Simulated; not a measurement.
Cartesian coordinates (Å):
```xyz
10

C     -2.2848     0.0178     0.1609
C     -1.1325    -0.3006     0.0549
C      0.2754    -0.6554    -0.0732
C      1.1971     0.5700    -0.1255
H     -3.3061     0.2932     0.2547
H      0.5583    -1.2957     0.7674
H      0.4094    -1.2584    -0.9761
H      0.9476     1.2050    -0.9759
H      1.0977     1.1668     0.7814
H      2.2379     0.2574    -0.2211
```
Charge 0, multiplicity 1.

Calculation: frozen-core CCSD(T)/cc-pVTZ // B3LYP-D3(BJ)/def2-TZVP.

```
Quantity                        Value
----------------------  -------------
HF energy               -154.95622 Ha
MP2 correlation energy    -0.65516 Ha
```

Estimate the CCSD correlation energy, the (T) correction, the total energy and the T1 diagnostic.


- CCSD correlation energy: -0.68693 Ha
- (T) correction: -0.03111 Ha
- CCSD(T) total energy: -155.67426 Ha
- T1 diagnostic: 0.011
